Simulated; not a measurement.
System: 1T (CdI2-type) PdTe2. Method: r²SCAN-D4 (PAW).

Run with plane-wave cutoff 560 eV, 18×18×12 k mesh (along the axes of the cell as run), Fermi–Dirac smearing 0.05 eV, scalar-relativistic PAW data made under PBE.

Cell (relaxed at this level):

PdTe₂ has the trigonal space group P-3m1 (No. 164), Pearson symbol hP3. Conventional cell: a = b = 4.0552 Å, c = 5.1749 Å, α = β = 90.00°, γ = 120.00°. Te on 2d is surrounded by 3 Pd at 2.713 Å (trigonal pyramidal). Pd on 1a is surrounded by 6 Te at 2.713 Å (octahedral). (Neighbours: up to the widest gap in distance over summed covalent radii, below 1.35, at either atom; cation-cation and far metal-metal contacts left out.)

Q: Give the computed bulk modulus B0 and pressure derivative B′ of the bulk modulus.

A: 
* **bulk modulus B0**: 56.4 GPa
* **pressure derivative B′ of the bulk modulus**: 9.3

The run finds no gap.

Note: the bulk modulus comes from volumes at which shape and atoms were relaxed.

Spin–orbit coupling is not included; it can open a gap where bands touch, and shift volumes and moduli.

Computed values are for the static lattice.
